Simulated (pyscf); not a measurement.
Routes from Li–CH₃ + H•

Candidate steps break at most two bonds and form at most two. Each was searched with GFN2-xTB (tblite) first. PySCF, gas phase, ωB97X-D3(BJ)/def2-SVP geometries. Energies: ωB97M-D3(BJ)/def2-TZVP, kcal/mol, from the separated reactants, doublet surface; ΔG‡ with ideal gas, 1 atm, RRHO with modes under 100 cm⁻¹ raised to 100, one conformer, R ln 2 for chiral ones without a mode under 150 cm⁻¹.

```
products                      type  ΔE‡     ΔE  ΔG‡ 298 K  ΔG‡ 900 K  ν‡ (cm⁻¹)
------------  --------------------  ---  -----  ---------  ---------  ---------
Li• + CH₄        substitution at C  3.5  -61.2       10.8       24.8      1547i
Li–CH₂• + H₂  hydrogen abstraction  4.6   -5.3        8.4       21.0      1113i
```

Plain bond fissions and candidates not yet searched are not listed, and one of them may be faster. Each barrier is that of the saddle found; lower ones may exist.
